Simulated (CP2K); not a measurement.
# HOF (hypofluorous acid) at r2SCAN/TZV2P-MOLOPT-SCAN-GTH (core potential)

What is the vertical singlet–triplet gap of HOF (hypofluorous acid) at r2SCAN/TZV2P-MOLOPT-SCAN-GTH (core potential)? 

Program for the calculation: CP2K 2026.2.

3 further runs of the same task are left out: 3 set aside as unsound or not needed.

### Step 1. The structure to begin with

HOF has 3 atoms, charge 0, and is taken as a singlet. SMILES: `OF`. The coordinates come from a PBE0-D4/def2-TZVP relaxation.

Bond lengths: O1–F2 1.406 Å, O1–H3 0.969 Å. Angles: F2–O1–H3 99.1°.

### Step 2. A single-point energy at r2SCAN/TZV2P-MOLOPT-SCAN-GTH (core potential)

The input, molecule.xyz:

```xyz
3

O      0.430590    -0.210340     0.216330
F     -0.221910     1.014620    -0.010980
H     -0.208690    -0.804280    -0.205350
```

The input, gas.inp:

```
&GLOBAL
  PROJECT_NAME gas
  RUN_TYPE ENERGY
  PRINT_LEVEL MEDIUM
&END GLOBAL

&FORCE_EVAL
  METHOD Quickstep
  &DFT
    BASIS_SET_FILE_NAME BASIS_MOLOPT_UZH
    POTENTIAL_FILE_NAME POTENTIAL_UZH
    &QS
      METHOD GPW
      EPS_DEFAULT 1.0E-10
    &END QS
    &MGRID
      CUTOFF 550
      REL_CUTOFF 50
      NGRIDS 4
    &END MGRID
    &POISSON
      PERIODIC NONE
      POISSON_SOLVER MULTIPOLE
    &END POISSON
    &SCF
      SCF_GUESS ATOMIC
      EPS_SCF 1.0E-06
      MAX_SCF 150
      ADDED_MOS 3
      &DIAGONALIZATION
        ALGORITHM STANDARD
      &END DIAGONALIZATION
      &MIXING
        METHOD BROYDEN_MIXING
        ALPHA 0.3
        NBUFFER 4
      &END MIXING
    &END SCF
    &XC
      &XC_FUNCTIONAL
        &MGGA_X_R2SCAN
        &END MGGA_X_R2SCAN
        &MGGA_C_R2SCAN
        &END MGGA_C_R2SCAN
      &END XC_FUNCTIONAL
    &END XC
    &PRINT
      &MOMENTS
        PERIODIC F
        REFERENCE COM
        MAX_MOMENT 1
      &END MOMENTS
      &MO ON
        ENERGIES T
        OCCUPATION_NUMBERS T
        NDIGITS 6
        &EACH
          QS_SCF 0
        &END EACH
        ADD_LAST NUMERIC
      &END MO
      &HIRSHFELD OFF
      &END HIRSHFELD
    &END PRINT
  &END DFT
  &SUBSYS
    &CELL
      ABC 7.7 8.8 7.4
      PERIODIC NONE
    &END CELL
    &TOPOLOGY
      COORD_FILE_NAME molecule.xyz
      COORD_FILE_FORMAT XYZ
      &CENTER_COORDINATES
      &END CENTER_COORDINATES
    &END TOPOLOGY
    &KIND O
      BASIS_SET TZV2P-MOLOPT-SCAN-GTH-q6
      POTENTIAL GTH-SCAN-q6
    &END KIND
    &KIND F
      BASIS_SET TZV2P-MOLOPT-SCAN-GTH-q7
      POTENTIAL GTH-SCAN-q7
    &END KIND
    &KIND H
      BASIS_SET TZV2P-MOLOPT-SCAN-GTH-q1
      POTENTIAL GTH-SCAN-q1
    &END KIND
  &END SUBSYS
&END FORCE_EVAL
```

Launch:

```
$ OMP_NUM_THREADS=1 cp2k.psmp gas.inp > gas.out
```

Output:

```text
CP2K| version string:                                       CP2K version 2026.2
[...]
 GLOBAL| Method name                                                        CP2K
[...]
 GLOBAL| Run type                                                         ENERGY
[...]
 DFT| Spin restricted Kohn-Sham (RKS) calculation                            RKS
 DFT| Multiplicity                                                             1
[...]
 DFT| Charge                                                                   0
[...]
 FUNCTIONAL| MGGA_X_R2SCAN:
[...]
 FUNCTIONAL| MGGA_C_R2SCAN:
[...]
 QS| Method:                                                                 GPW
[...]
 QS| Density cutoff [a.u.]:                                                275.0
[...]
 QS| Relative density cutoff [a.u.]:                                        25.0
[...]
                             - Atoms:                                          3
[...]
                             - Spherical basis functions:                     72
[...]
 Number of electrons:                                                         14
[...]
     1 NoMix/Diag. 0.30E+00    1.3     1.14526517       -40.6625735209 -4.07E+01
[...]
    21 Broy./Diag. 0.30E+00    1.5     0.00000034       -40.6746529638  1.68E-06
  *** SCF run converged in    21 steps ***
[...]
  Overlap energy of the core charge distribution:               0.00000001604011
  Self energy of the core charge distribution:               -108.41382213378087
  Core Hamiltonian energy:                                     30.26101987763063
  Hartree energy:                                              45.88858908758131
  Exchange-correlation energy:                                 -8.41043981131438
  Total energy:                                               -40.67465296384320
[...]
                     Mulliken Population Analysis
 #  Atom  Element  Kind  Atomic population                           Net charge
       1     O        1          6.018554                             -0.018554
       2     F        2          7.129772                             -0.129772
       3     H        3          0.851674                              0.148326
 # Total charge                             14.000000                 -0.000000
[...]
  Dipole moment [Debye]
    X= -0.8520363E+00 Y= -0.1552504E+01 Z= -0.6474285E+00  Total=      1.8855768
 ENERGY| Total FORCE_EVAL ( QS ) energy [hartree]            -40.674652963843201
[...]
```

Wall time 31 s (1 thread of Arm Neoverse V1, shared host); peak memory 1 GiB.

### Step 3. The triplet, same level

molecule.xyz is that of step 2.

gas.inp, as its differences from that of step 2:

```diff
@@ -1,9 +1,3 @@
-&GLOBAL
-  PROJECT_NAME gas
-  RUN_TYPE ENERGY
-  PRINT_LEVEL MEDIUM
-&END GLOBAL
-
 &FORCE_EVAL
-  METHOD Quickstep
+  METHOD QUICKSTEP
   &DFT
@@ -11,2 +5,4 @@
     POTENTIAL_FILE_NAME POTENTIAL_UZH
+    MULTIPLICITY 3
+    SPIN_POLARIZED T
     &QS
@@ -27,4 +23,4 @@
       EPS_SCF 1.0E-06
-      MAX_SCF 150
-      ADDED_MOS 3
+      MAX_SCF 100
+      ADDED_MOS 5
       &DIAGONALIZATION
@@ -34,4 +30,4 @@
         METHOD BROYDEN_MIXING
-        ALPHA 0.3
-        NBUFFER 4
+        ALPHA 0.2
+        NBUFFER 8
       &END MIXING
@@ -90 +86,7 @@
 &END FORCE_EVAL
+
+&GLOBAL
+  PROJECT_NAME gas
+  RUN_TYPE ENERGY
+  PRINT_LEVEL MEDIUM
+&END GLOBAL
```

Launch:

```
$ OMP_NUM_THREADS=1 cp2k.psmp -i gas.inp -o gas.out
```

Output:

```text
CP2K| version string:                                       CP2K version 2026.2
[...]
 GLOBAL| Method name                                                        CP2K
[...]
 GLOBAL| Run type                                                         ENERGY
[...]
 DFT| Spin unrestricted (spin-polarized) Kohn-Sham calculation               UKS
 DFT| Multiplicity                                                             3
[...]
 DFT| Charge                                                                   0
[...]
 FUNCTIONAL| MGGA_X_R2SCAN:
[...]
 FUNCTIONAL| MGGA_C_R2SCAN:
[...]
 QS| Method:                                                                 GPW
[...]
 QS| Density cutoff [a.u.]:                                                275.0
[...]
 QS| Relative density cutoff [a.u.]:                                        25.0
[...]
                             - Atoms:                                          3
[...]
                             - Spherical basis functions:                     72
[...]
 Number of electrons:                                                          8
[...]
     1 NoMix/Diag. 0.20E+00    2.5     0.68820184       -40.6972338882 -4.07E+01
[...]
    34 Broy./Diag. 0.20E+00    3.2     0.00000028       -40.5482306945  2.16E-06
  *** SCF run converged in    34 steps ***
[...]
  Overlap energy of the core charge distribution:               0.00000001604011
  Self energy of the core charge distribution:               -108.41382213378087
  Core Hamiltonian energy:                                     30.70708557296140
  Hartree energy:                                              45.63108468598075
  Exchange-correlation energy:                                 -8.47257883570986
  Total energy:                                               -40.54823069450848
[...]
  Ideal and single determinant S**2 :                    2.000000       2.011305
[...]
                     Mulliken Population Analysis
 #  Atom  Element  Kind  Atomic population (alpha,beta) Net charge  Spin moment
       1     O        1         3.619916     2.352865     0.027219     1.267051
       2     F        2         3.967078     3.203835    -0.170913     0.763243
       3     H        3         0.413006     0.443300     0.143694    -0.030294
 # Total charge and spin        8.000000     6.000000     0.000000     2.000000
[...]
  Dipole moment [Debye]
    X= -0.6397690E+00 Y= -0.1888010E+01 Z= -0.5664594E+00  Total=      2.0723808
 ENERGY| Total FORCE_EVAL ( QS ) energy [hartree]            -40.548230694508483
[...]
```

It took 1.8 min on 1 thread of Arm Neoverse V1, shared host; peak memory 1.9 GiB.

### Step 4. Summary of results

Level: r2SCAN/TZV2P-MOLOPT-SCAN-GTH (core potential).

| quantity | value |
| --- | --- |
| singlet: total energy | -40.67465 Eh |
| singlet: dipole moment | 1.89 D |
| singlet: HOMO energy | -7.60 eV |
| singlet: LUMO energy | -2.30 eV |
| singlet: HOMO–LUMO gap | 5.30 eV |
| triplet: total energy | -40.54823 Eh |
| triplet: dipole moment | 2.07 D |
| triplet: HOMO energy (highest over α and β) | -3.88 eV |
| triplet: ⟨S²⟩ | 2.011 |
| vertical energy of the triplet above the singlet | 3.440 eV |

In words: At this shape the triplet lies 3.44 eV (332 kJ/mol) above the singlet.
